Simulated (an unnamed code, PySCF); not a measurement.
Dissociation curve of Si2, singlet (an excited spin state: the ground state is a triplet).

- UKS-B3LYP/3-21G = unrestricted B3LYP/3-21G in PySCF
- UKS-B3LYP/6-31G* = unrestricted B3LYP/6-31G*, spherical d (PySCF)
- RKS-LDA (SVWN5)/6-31G* = PySCF with restricted LDA (SVWN5)/6-31G*, spherical d
- FCI = full CI/cc-pVDZ, frozen core (unnamed code)

Energies relative to the lowest point of each curve between 2.23 and 2.81 Å, where full CI is lowest, in kcal/mol; the last columns give the difference from FCI:

| R / Å | UKS-B3LYP/3-21G | UKS-B3LYP/6-31G* | RKS-LDA (SVWN5)/6-31G* | FCI | UKS-B3LYP/3-21G − FCI | UKS-B3LYP/6-31G* − FCI | RKS-LDA (SVWN5)/6-31G* − FCI |
|---|---|---|---|---|---|---|---|
| 2.23 | 1.4 | 0.5 | 4.7 | 1.6 | -0.2 | -1.1 | 3.1 |
| 2.31 | 0.5 | 0.0 | 0.0 | 0.0 | 0.5 | 0.0 | 0.0 |
| 2.40 | 0.0 | 1.4 | 0.8 | 0.3 | -0.3 | 1.1 | 0.5 |
| 2.53 | 2.0 | 5.9 | 4.6 | 3.3 | -1.3 | 2.6 | 1.3 |
| 2.64 | 5.3 | 11.2 | 9.3 | 7.3 | -2.0 | 3.9 | 2.0 |
| 2.81 | 12.3 | 20.6 | 18.0 | 14.5 | -2.3 | 6.1 | 3.4 |
| 3.00 | 21.5 | 31.6 | 28.4 | 22.8 | -1.4 | 8.8 | 5.6 |
| 3.24 | 31.8 | 43.1 | 41.3 | 31.9 | -0.1 | 11.2 | 9.4 |
| 3.56 | 42.2 | 54.1 | 56.6 | 40.5 | 1.8 | 13.7 | 16.2 |
| 3.95 | 49.7 | 60.9 | 71.7 | 46.2 | 3.6 | 14.7 | 25.6 |

UKS-B3LYP/3-21G is furthest from FCI at 3.95 (3.6 kcal/mol, above); its mean absolute difference over the points is 1.3 kcal/mol.

UKS-B3LYP/6-31G* is furthest from FCI at 3.95 (14.7 kcal/mol, above); its mean absolute difference over the points is 6.3 kcal/mol.

RKS-LDA (SVWN5)/6-31G* is furthest from FCI at 3.95 (25.6 kcal/mol, above); its mean absolute difference over the points is 6.7 kcal/mol.

The scan ran from 1.59 to 7.59 Å; beyond the distances shown full CI changes its symmetry label. The unrestricted solution behind UKS-B3LYP/3-21G changes between 3.56 and 3.95 Å, which can leave a kink. The unrestricted determinant behind UKS-B3LYP/3-21G, UKS-B3LYP/6-31G* is spin-contaminated at 2.23 to 3.95 Å (<S²> up to 1.8, against 0.00 for a pure singlet). The unrestricted solution behind UKS-B3LYP/6-31G* changes between 3.24 and 3.56 Å, which can leave a kink. The restricted form behind RKS-LDA (SVWN5)/6-31G* keeps the bonding electrons paired and can't separate into open-shell fragments. Below 2.31 Å its SCF jumps between solutions: the 4.7 kcal/mol at 2.23 Å lies on a higher solution, so the 3.1 kcal/mol difference from FCI there is no measure of LDA itself.
